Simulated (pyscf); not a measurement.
Optimised with ωB97X-D3(BJ)/def2-SVP in PySCF.

Q: For the elementary gas-phase step [H₂N–V(Cl)(Cl)–Cl]• + hydrogen chloride (HCl) → [Cl–V(Cl)(Cl)–Cl]• + ammonia (NH₃) (doublet surface; N–V, Cl–H broken, Cl–V, H–N formed), what barrier and reaction energy does ωB97M-D3(BJ)/def2-TZVP give, measured from the separated reactants?

A: ΔE‡ = 11.3 kcal/mol, ΔE = -7.4 kcal/mol. Zero-point energy shifts the barrier by +0.4 kcal/mol. It is a four-centre exchange, with an imaginary mode of 721i cm⁻¹. On the product side the descent ends in an adduct with a N–V contact (not fully relaxed), 21.1 kcal/mol under the separated species and 38.8 kcal/mol under the saddle at ωB97X-D3(BJ)/def2-TZVP. What is counted as broken (N–V) persists as a longer contact in the product adduct; parting that adduct is a step of its own. At ωB97X-D3(BJ)/def2-TZVP the barrier from the zero used here is 8.4 kcal/mol. This is the saddle that the search found; another between the same sides may lie lower. Open-shell species with a d-block atom are single-reference here; other states, and whether the spin sits on metal or ligand, were not checked.
